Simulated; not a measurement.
Nudged elastic band run: C4H10N2

The input (input.yaml):

```yaml
crystal:
  periodic: [false, false, false]
  atoms:
    - { symbol: C, position_ang: [-1.861176, -0.538234, -0.263357] }
    - { symbol: C, position_ang: [-0.54636, -0.847202, -0.271375] }
    - { symbol: "N", position_ang: [0.065474, -1.576075, -1.28648] }
    - { symbol: C, position_ang: [0.38846, -0.420942, 0.837224] }
    - { symbol: C, position_ang: [1.231071, 0.828091, 0.473574] }
    - { symbol: "N", position_ang: [0.492558, 2.061351, 0.258568] }
    - { symbol: H, position_ang: [-2.30864, -0.042687, 0.598836] }
    - { symbol: H, position_ang: [-2.523746, -0.81772, -1.087627] }
    - { symbol: H, position_ang: [-0.448709, -1.65831, -2.157219] }
    - { symbol: H, position_ang: [1.055061, -1.408766, -1.43251] }
    - { symbol: H, position_ang: [1.065965, -1.258835, 1.083141] }
    - { symbol: H, position_ang: [-0.197113, -0.203072, 1.744382] }
    - { symbol: H, position_ang: [1.824108, 0.61571, -0.435908] }
    - { symbol: H, position_ang: [1.970267, 0.997352, 1.275287] }
    - { symbol: H, position_ang: [-0.258932, 1.901049, -0.415345] }
    - { symbol: H, position_ang: [0.028711, 2.345588, 1.123111] }
basis:
  gaussian: { orbitals: def2-SVP }
hamiltonian:
  xc: b3lyp
neb:
  order_check: false
  images: 5
  f_tol: 0.03
  max_iterations: 60
  max_displacement: 0.02
  optimiser: fire
  final_atoms:
    - { symbol: C, position_ang: [-1.86124758, -0.57199017, -0.25073869] }
    - { symbol: C, position_ang: [-0.53094499, -0.78992991, -0.31081038] }
    - { symbol: "N", position_ang: [0.11769519, -1.27429094, -1.44603546] }
    - { symbol: C, position_ang: [0.40439252, -0.39639203, 0.80903816] }
    - { symbol: C, position_ang: [1.2435467, 0.86662555, 0.49016853] }
    - { symbol: "N", position_ang: [0.49706629, 2.09799642, 0.2952642] }
    - { symbol: H, position_ang: [-2.31024554, -0.11903876, 0.63362394] }
    - { symbol: H, position_ang: [-2.52696742, -0.83843951, -1.07644087] }
    - { symbol: H, position_ang: [-0.4828253, -1.67956795, -2.15699275] }
    - { symbol: H, position_ang: [0.94104528, -1.8431015, -1.27252839] }
    - { symbol: H, position_ang: [1.09300838, -1.23622716, 1.02554723] }
    - { symbol: H, position_ang: [-0.18075224, -0.22547542, 1.72673503] }
    - { symbol: H, position_ang: [1.84000207, 0.67577011, -0.41818855] }
    - { symbol: H, position_ang: [1.96664109, 1.0195212, 1.3101644] }
    - { symbol: H, position_ang: [-0.19145955, 1.97199303, -0.4487947] }
    - { symbol: H, position_ang: [-0.04195587, 2.31984505, 1.13429029] }
  initial_path:
    images:
      - { positions_ang: [[-1.861176, -0.538234, -0.263357], [-0.54636, -0.847202, -0.271375], [0.065474, -1.576075, -1.28648], [0.38846, -0.420942, 0.837224], [1.231071, 0.828091, 0.473574], [0.492558, 2.061351, 0.258568], [-2.30864, -0.042687, 0.598836], [-2.523746, -0.81772, -1.087627], [-0.448709, -1.65831, -2.157219], [1.055061, -1.408766, -1.43251], [1.065965, -1.258835, 1.083141], [-0.197113, -0.203072, 1.744382], [1.824108, 0.61571, -0.435908], [1.970267, 0.997352, 1.275287], [-0.258932, 1.901049, -0.415345], [0.028711, 2.345588, 1.123111]] }
      - { positions_ang: [[-1.84312738, -0.5683956, -0.2578947], [-0.54343769, -0.82962306, -0.29182917], [0.04590613, -1.52573432, -1.33282131], [0.41096471, -0.40263626, 0.82631268], [1.24452122, 0.8297535, 0.47684411], [0.50060088, 2.0721094, 0.26818034], [-2.29964047, -0.0628206, 0.60253335], [-2.51226765, -0.83980455, -1.07635817], [-0.49732941, -1.6463062, -2.14941631], [1.04680089, -1.47979473, -1.40870066], [1.0500544, -1.24918823, 1.08283525], [-0.19303218, -0.1906749, 1.74003601], [1.829682, 0.63533115, -0.42223151], [1.95679504, 1.0010085, 1.30321928], [-0.21652013, 1.90714133, -0.43849414], [-0.00297138, 2.32693258, 1.12208695]] }
      - { positions_ang: [[-1.82507877, -0.5985572, -0.2524324], [-0.54051537, -0.81204411, -0.31228335], [0.02633826, -1.47539365, -1.37916262], [0.43346941, -0.38433053, 0.81540135], [1.25797145, 0.83141599, 0.48011422], [0.50864376, 2.08286779, 0.27779268], [-2.29064093, -0.08295419, 0.6062307], [-2.50078929, -0.86188909, -1.06508934], [-0.54594981, -1.63430241, -2.14161361], [1.03854078, -1.55082345, -1.38489131], [1.0341438, -1.23954146, 1.08252951], [-0.18895137, -0.1782778, 1.73569001], [1.835256, 0.6549523, -0.40855503], [1.94332309, 1.004665, 1.33115157], [-0.17410825, 1.91323366, -0.46164328], [-0.03465375, 2.30827715, 1.1210629]] }
      - { positions_ang: [[-1.80703015, -0.6287188, -0.2469701], [-0.53759306, -0.79446517, -0.33273752], [0.0067704, -1.42505297, -1.42550393], [0.45597412, -0.36602479, 0.80449003], [1.27142167, 0.83307849, 0.48338432], [0.51668664, 2.09362619, 0.28740503], [-2.2816414, -0.10308779, 0.60992804], [-2.48931094, -0.88397364, -1.05382051], [-0.59457022, -1.62229861, -2.13381092], [1.03028067, -1.62185218, -1.36108197], [1.0182332, -1.22989469, 1.08222376], [-0.18487055, -0.1658807, 1.73134402], [1.84083, 0.67457346, -0.39487854], [1.92985113, 1.0083215, 1.35908385], [-0.13169638, 1.91932599, -0.48479242], [-0.06633613, 2.28962173, 1.12003886]] }
      - { positions_ang: [[-1.82510263, -0.60980926, -0.2482263], [-0.53537704, -0.79295341, -0.32542848], [0.04374533, -1.37479896, -1.43234778], [0.43878025, -0.37614721, 0.80600607], [1.26213001, 0.84426084, 0.48564573], [0.51014653, 2.09508293, 0.29002475], [-2.29117611, -0.10840478, 0.61782668], [-2.5018631, -0.8687956, -1.06136063], [-0.55732191, -1.64138839, -2.1415382], [1.00053554, -1.69560196, -1.33156411], [1.04315826, -1.23200552, 1.06333159], [-0.18349778, -0.18574561, 1.72980769], [1.84055402, 0.67497234, -0.40264854], [1.94211445, 1.01205473, 1.34277737], [-0.15161744, 1.93688167, -0.47279318], [-0.05820938, 2.29969617, 1.12478933]] }
      - { positions_ang: [[-1.8431751, -0.59089971, -0.24948249], [-0.53316101, -0.79144166, -0.31811943], [0.08072026, -1.32454495, -1.43919162], [0.42158638, -0.38626962, 0.80752212], [1.25283835, 0.85544319, 0.48790713], [0.50360641, 2.09653968, 0.29264447], [-2.30071083, -0.11372177, 0.62572531], [-2.51441526, -0.85361756, -1.06890075], [-0.52007361, -1.66047817, -2.14926547], [0.97079041, -1.76935173, -1.30204625], [1.06808332, -1.23411634, 1.04443941], [-0.18212501, -0.20561051, 1.72827136], [1.84027804, 0.67537122, -0.41041855], [1.95437777, 1.01578797, 1.32647089], [-0.17153849, 1.95443735, -0.46079394], [-0.05008262, 2.30977061, 1.12953981]] }
      - { positions_ang: [[-1.86124758, -0.57199017, -0.25073869], [-0.53094499, -0.78992991, -0.31081038], [0.11769519, -1.27429094, -1.44603546], [0.40439252, -0.39639203, 0.80903816], [1.2435467, 0.86662555, 0.49016853], [0.49706629, 2.09799642, 0.2952642], [-2.31024554, -0.11903876, 0.63362394], [-2.52696742, -0.83843951, -1.07644087], [-0.4828253, -1.67956795, -2.15699275], [0.94104528, -1.8431015, -1.27252839], [1.09300838, -1.23622716, 1.02554723], [-0.18075224, -0.22547542, 1.72673503], [1.84000207, 0.67577011, -0.41818855], [1.96664109, 1.0195212, 1.3101644], [-0.19145955, 1.97199303, -0.4487947], [-0.04195587, 2.31984505, 1.13429029]] }
```

Launched with:

```bash
$ dft run input.yaml --threads 2 --pin off --max-ram 3072MiB --backend cpu --events-out ev --progress --plain --runs-dir out
```

Output, in part (warnings, iteration lines, the closing report on the highest movable image, with atoms numbered from 0):

```
NEB end point (image 0): max|allowed force component| = 1.001e-2 eV/Å (the criterion of neb.relax_end_points is 1.000e-2)
NEB end point (image 6): max|allowed force component| = 1.395e-2 eV/Å (the criterion of neb.relax_end_points is 1.000e-2)
NEB iter   1: max|band force component| = 4.815e0 eV/Å  barrier→ = 0.6809 eV  barrier← = 0.6968 eV  Δτ_max = 0.0200 Å  (182 SCF iters)
NEB iter   2: max|band force component| = 2.492e0 eV/Å  barrier→ = 0.3564 eV  barrier← = 0.3723 eV  Δτ_max = 0.0200 Å  (145 SCF iters)
NEB iter   3: max|band force component| = 1.152e0 eV/Å  barrier→ = 0.1937 eV  barrier← = 0.2096 eV  Δτ_max = 0.0182 Å  (146 SCF iters)
NEB iter   4: max|band force component| = 6.182e-1 eV/Å  barrier→ = 0.1297 eV  barrier← = 0.1456 eV  Δτ_max = 0.0200 Å  (148 SCF iters)
NEB iter   5: max|band force component| = 8.601e-1 eV/Å  barrier→ = 0.0940 eV  barrier← = 0.1099 eV  Δτ_max = 0.0031 Å  (147 SCF iters)
NEB iter   6: max|band force component| = 6.270e-1 eV/Å  barrier→ = 0.0845 eV  barrier← = 0.1004 eV  Δτ_max = 0.0053 Å  (118 SCF iters)
NEB iter   7: max|band force component| = 4.644e-1 eV/Å  barrier→ = 0.0723 eV  barrier← = 0.0882 eV  CI = image 3  Δτ_max = 0.0060 Å  (117 SCF iters)
NEB iter   8: max|band force component| = 3.746e-1 eV/Å  barrier→ = 0.0641 eV  barrier← = 0.0800 eV  CI = image 3  Δτ_max = 0.0075 Å  (125 SCF iters)
NEB iter   9: max|band force component| = 5.167e-1 eV/Å  barrier→ = 0.0602 eV  barrier← = 0.0761 eV  CI = image 3  Δτ_max = 0.0083 Å  (123 SCF iters)
NEB iter  10: max|band force component| = 6.086e-1 eV/Å  barrier→ = 0.0557 eV  barrier← = 0.0715 eV  CI = image 3  Δτ_max = 0.0086 Å  (118 SCF iters)
NEB iter  11: max|band force component| = 4.840e-1 eV/Å  barrier→ = 0.0484 eV  barrier← = 0.0643 eV  CI = image 3  Δτ_max = 0.0097 Å  (117 SCF iters)
NEB iter  12: max|band force component| = 1.978e-1 eV/Å  barrier→ = 0.0404 eV  barrier← = 0.0563 eV  CI = image 3  Δτ_max = 0.0110 Å  (125 SCF iters)
NEB iter  13: max|band force component| = 2.241e-1 eV/Å  barrier→ = 0.0370 eV  barrier← = 0.0529 eV  CI = image 3  Δτ_max = 0.0004 Å  (132 SCF iters)
NEB iter  14: max|band force component| = 1.988e-1 eV/Å  barrier→ = 0.0366 eV  barrier← = 0.0525 eV  CI = image 3  Δτ_max = 0.0007 Å  (95 SCF iters)
NEB iter  15: max|band force component| = 1.509e-1 eV/Å  barrier→ = 0.0360 eV  barrier← = 0.0519 eV  CI = image 3  Δτ_max = 0.0009 Å  (96 SCF iters)
NEB iter  16: max|band force component| = 1.182e-1 eV/Å  barrier→ = 0.0353 eV  barrier← = 0.0512 eV  CI = image 3  Δτ_max = 0.0010 Å  (99 SCF iters)
NEB iter  17: max|band force component| = 1.116e-1 eV/Å  barrier→ = 0.0347 eV  barrier← = 0.0505 eV  CI = image 3  Δτ_max = 0.0012 Å  (101 SCF iters)
NEB iter  18: max|band force component| = 1.074e-1 eV/Å  barrier→ = 0.0342 eV  barrier← = 0.0500 eV  CI = image 3  Δτ_max = 0.0014 Å  (101 SCF iters)
NEB iter  19: max|band force component| = 1.120e-1 eV/Å  barrier→ = 0.0337 eV  barrier← = 0.0496 eV  CI = image 3  Δτ_max = 0.0017 Å  (100 SCF iters)
NEB iter  20: max|band force component| = 1.446e-1 eV/Å  barrier→ = 0.0332 eV  barrier← = 0.0491 eV  CI = image 3  Δτ_max = 0.0020 Å  (102 SCF iters)
NEB iter  21: max|band force component| = 1.436e-1 eV/Å  barrier→ = 0.0325 eV  barrier← = 0.0484 eV  CI = image 3  Δτ_max = 0.0023 Å  (101 SCF iters)
NEB iter  22: max|band force component| = 1.026e-1 eV/Å  barrier→ = 0.0315 eV  barrier← = 0.0474 eV  CI = image 3  Δτ_max = 0.0027 Å  (100 SCF iters)
NEB iter  23: max|band force component| = 8.099e-2 eV/Å  barrier→ = 0.0305 eV  barrier← = 0.0464 eV  CI = image 3  Δτ_max = 0.0032 Å  (113 SCF iters)
NEB iter  24: max|band force component| = 8.817e-2 eV/Å  barrier→ = 0.0296 eV  barrier← = 0.0455 eV  CI = image 3  Δτ_max = 0.0037 Å  (115 SCF iters)
NEB iter  25: max|band force component| = 1.079e-1 eV/Å  barrier→ = 0.0288 eV  barrier← = 0.0447 eV  CI = image 3  Δτ_max = 0.0042 Å  (117 SCF iters)
NEB iter  26: max|band force component| = 1.029e-1 eV/Å  barrier→ = 0.0276 eV  barrier← = 0.0435 eV  CI = image 3  Δτ_max = 0.0050 Å  (116 SCF iters)
NEB iter  27: max|band force component| = 9.757e-2 eV/Å  barrier→ = 0.0263 eV  barrier← = 0.0422 eV  CI = image 3  Δτ_max = 0.0062 Å  (115 SCF iters)
NEB iter  28: max|band force component| = 1.111e-1 eV/Å  barrier→ = 0.0252 eV  barrier← = 0.0411 eV  CI = image 3  Δτ_max = 0.0072 Å  (118 SCF iters)
NEB iter  29: max|band force component| = 9.145e-2 eV/Å  barrier→ = 0.0239 eV  barrier← = 0.0398 eV  CI = image 3  Δτ_max = 0.0081 Å  (116 SCF iters)
NEB iter  30: max|band force component| = 5.930e-2 eV/Å  barrier→ = 0.0229 eV  barrier← = 0.0387 eV  CI = image 3  Δτ_max = 0.0087 Å  (115 SCF iters)
NEB iter  31: max|band force component| = 6.696e-2 eV/Å  barrier→ = 0.0222 eV  barrier← = 0.0381 eV  CI = image 3  Δτ_max = 0.0097 Å  (115 SCF iters)
NEB iter  32: max|band force component| = 6.175e-2 eV/Å  barrier→ = 0.0218 eV  barrier← = 0.0377 eV  CI = image 3  Δτ_max = 0.0112 Å  (117 SCF iters)
NEB iter  33: max|band force component| = 5.464e-2 eV/Å  barrier→ = 0.0217 eV  barrier← = 0.0376 eV  CI = image 3  Δτ_max = 0.0125 Å  (121 SCF iters)
NEB iter  34: max|band force component| = 8.421e-2 eV/Å  barrier→ = 0.0220 eV  barrier← = 0.0379 eV  CI = image 3  Δτ_max = 0.0025 Å  (122 SCF iters)
NEB iter  35: max|band force component| = 7.592e-2 eV/Å  barrier→ = 0.0219 eV  barrier← = 0.0378 eV  CI = image 3  Δτ_max = 0.0005 Å  (110 SCF iters)
NEB iter  36: max|band force component| = 4.214e-2 eV/Å  barrier→ = 0.0218 eV  barrier← = 0.0377 eV  CI = image 3  Δτ_max = 0.0008 Å  (97 SCF iters)
NEB iter  37: max|band force component| = 4.916e-2 eV/Å  barrier→ = 0.0218 eV  barrier← = 0.0377 eV  CI = image 3  Δτ_max = 0.0003 Å  (99 SCF iters)
NEB iter  38: max|band force component| = 4.529e-2 eV/Å  barrier→ = 0.0218 eV  barrier← = 0.0376 eV  CI = image 3  Δτ_max = 0.0006 Å  (91 SCF iters)
NEB iter  39: max|band force component| = 3.965e-2 eV/Å  barrier→ = 0.0218 eV  barrier← = 0.0376 eV  CI = image 3  Δτ_max = 0.0009 Å  (95 SCF iters)
NEB iter  40: max|band force component| = 3.624e-2 eV/Å  barrier→ = 0.0218 eV  barrier← = 0.0376 eV  CI = image 3  Δτ_max = 0.0011 Å  (94 SCF iters)
NEB iter  41: max|band force component| = 3.382e-2 eV/Å  barrier→ = 0.0218 eV  barrier← = 0.0376 eV  CI = image 3  Δτ_max = 0.0014 Å  (95 SCF iters)
NEB iter  42: max|band force component| = 3.363e-2 eV/Å  barrier→ = 0.0217 eV  barrier← = 0.0376 eV  CI = image 3  Δτ_max = 0.0016 Å  (97 SCF iters)
NEB iter  43: max|band force component| = 3.124e-2 eV/Å  barrier→ = 0.0217 eV  barrier← = 0.0376 eV  CI = image 3  Δτ_max = 0.0020 Å  (96 SCF iters)
NEB iter  44: max|band force component| = 2.389e-2 eV/Å  barrier→ = 0.0218 eV  barrier← = 0.0376 eV  CI = image 3  Δτ_max = 0.0000 Å  (236 SCF iters)
Total energy: -7285.32403583 eV, -267.7307201466 hartree
Atom 0 at    -1.879009    -0.558374    -0.233024 Å, force     0.001133     0.002378     0.003741 eV/Å
Atom 1 at    -0.552711    -0.816377    -0.289568 Å, force     0.000544     0.005487     0.002080 eV/Å
Atom 2 at     0.068671    -1.409782    -1.368202 Å, force     0.003683     0.019325    -0.011147 eV/Å
Atom 3 at     0.389905    -0.409565     0.820610 Å, force     0.009168    -0.006416     0.003937 eV/Å
Atom 4 at     1.238835     0.842682     0.486553 Å, force    -0.001813    -0.004749    -0.008646 eV/Å
Atom 5 at     0.506013     2.077469     0.262710 Å, force    -0.005922    -0.002168    -0.002139 eV/Å
Atom 6 at    -2.312230    -0.092815     0.652328 Å, force     0.000943    -0.003345    -0.002771 eV/Å
Atom 7 at    -2.557095    -0.828213    -1.047642 Å, force     0.007256    -0.001035    -0.007775 eV/Å
Atom 8 at    -0.452895    -1.675566    -2.191091 Å, force    -0.002707     0.005356     0.003732 eV/Å
Atom 9 at     1.061153    -1.587504    -1.363850 Å, force    -0.003341    -0.020952     0.001947 eV/Å
Atom 10 at     1.069509    -1.252495     1.049416 Å, force    -0.002036     0.001178     0.003303 eV/Å
Atom 11 at    -0.193760    -0.217393     1.734171 Å, force    -0.004331     0.005265     0.007193 eV/Å
Atom 12 at     1.851529     0.636880    -0.409623 Å, force    -0.005205     0.001375     0.000040 eV/Å
Atom 13 at     1.955118     1.004483     1.310550 Å, force     0.005420     0.003257    -0.000334 eV/Å
Atom 14 at    -0.192926     1.937832    -0.469445 Å, force    -0.004955    -0.009493     0.008487 eV/Å
Atom 15 at    -0.023108     2.326034     1.100411 Å, force     0.002165     0.004538    -0.001649 eV/Å
Dipole moment:     0.127615    -0.302926    -0.119353 e Å
```

The forces met the threshold. Another band between the same ends (5 images) ends at a top of the same energy, where a vibrational analysis finds 1 clearly imaginary mode.

Final band (atoms are numbered from 1 in the order of the input):

```csv
image,path coordinate (Å),energy (kJ/mol),height of N3 over the plane of its neighbours (Å)
0,0.00,0.0,0.25
1,0.12,0.3,0.22
2,0.25,1.5,0.12
3,0.36,2.1,0.00
4,0.52,0.3,-0.15
5,0.66,-1.4,-0.24
6,0.79,-1.5,-0.27
```

The run took 13 min on 2 threads of Intel(R) Xeon(R) Platinum 8488C (Sapphire Rapids), with other jobs on the host, peak memory 0.41 GiB.
